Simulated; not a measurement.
`C#CCCF` → `C#CC` + `[CH]F`  (formal loss of a carbene)

Gas-phase electronic energies from the program, PBE0-D4/def2-TZVP geometries. CCSD(T)/CBS is the MP2 limit (def2-TZVPP, def2-QZVPP) plus CCSD(T) − MP2 in def2-TZVPP, frozen cores. This one scheme is used for every species. DFT in def2-TZVPP. One conformer a species, not always the lowest.

```csv
level,ΔE (kcal/mol),difference from CCSD(T)/CBS
ωB97X-V,88.7,1.1
revPBE,83.3,-4.3
BLYP,80.6,-7.0
PBE0,91.5,3.9
BHLYP,86.8,-0.8
CAM-B3LYP,87.8,0.2
HF/def2-TZVPP,77.3,-10.3
CCSD(T)/def2-TZVPP,86.3,-1.3
MP2/def2-QZVPP,93.6,6.0
SCS-MP2/def2-QZVPP,89.4,1.8
CCSD(T)/CBS,87.6,0
```

Largest T1 diagnostic among the species: 0.018.

From BLYP to BHLYP (50 % exact exchange), in def2-TZVPP and without D4, ΔE moves by +6.2 kcal/mol. Leaving LDA and LC-ωPBE aside and taking each functional with its dispersion term where it has one, the values, not all of them listed here, spread over 9.8 kcal/mol, from BLYP-D4 to PBE-QIDH. LDA lies +13.8 kcal/mol from PBE without D4. In def2-TZVPP, CCSD(T) changes the Hartree–Fock value by +8.9 kcal/mol (the triples alone add +0.5 kcal/mol) and MP2 changes it by +15.6 kcal/mol.

CCSD(T)/CBS has its own doubt, a few kJ/mol and more with outer-core shells, so smaller differences from it don't rank the levels.

Wall times of runs on species here (3 to 10 atoms): BLYP-D4/def2-TZVPP single point (3 runs), 0.6 to 1.8 s each; PBE0-D4/def2-TZVP vibrational analysis (3 runs), 5.5 s to 1.8 min each. They ran on 2 to 4 threads of Arm Neoverse V1 (where recorded). Some hosts were shared, so the times are rough. The program was a development build.
